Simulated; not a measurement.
Input file for the program: R-PBE/def2-TZVPP on CH4S (SMILES CS), a point of a torsion scan.

Input:
```yaml
crystal:
  periodic: [false, false, false]
  atoms:
    - {symbol: C, position_ang: [-0.51515490, 0.01713470, -0.01425992]}
    - {symbol: S, position_ang: [1.16397390, 0.73671925, -0.11882602]}
    - {symbol: H, position_ang: [-0.62046171, -0.46502968, 0.95297235]}
    - {symbol: H, position_ang: [-1.23741121, 0.82264250, -0.10702648]}
    - {symbol: H, position_ang: [-0.65190086, -0.70327096, -0.81026227]}
    - {symbol: H, position_ang: [1.57470531, 0.04809673, -1.17873660]}
basis:
  gaussian:
    orbitals: def2-TZVPP
hamiltonian:
  xc: {name: PBE}
scf: {lower_state_search: off}
```

The log:

```
WARN dft: RAYON_NUM_THREADS=2 ignored (pool sized by the plan → 2); use --threads N
Functional definition: PBE
these checks for a lower state are left out or cut short: stability, starts, cluster_reference, orbital_swaps, neighbouring_geometries, increment
integrals: 0.03 GiB planned
700 factors; their error is unknown
mean field: 0.33 GiB planned
mean field evaluation 1: about -11925.3373 eV, gradient 5.4e1 eV
mean field evaluation 2: about -11914.6049 eV, gradient 7.7e1 eV
mean field evaluation 4: about -11931.9884 eV, gradient 4.0e0 eV
mean field evaluation 8: about -11932.0219 eV, gradient 3.5e-2 eV
mean field evaluation 16: about -11932.0089 eV, gradient 1.0e-5 eV
mean field -11932.00892083 eV, -438.4932400343 hartree, gradient 4.1e-6 eV, S^2 0.000000; 0 other end points of the search recorded, 0 dependent functions left out
reference -11932.00895119 eV, -438.4932411502 hartree; 13, 13 occupied and 116, 116 virtual orbitals, 700 factors
Total energy: -11932.00895119 eV, -438.4932411502 hartree
Checks for a lower state left out: stability, starts, cluster_reference, orbital_swaps, neighbouring_geometries, increment
```

The run converged.

Cost: very roughly 1.3 core-seconds.
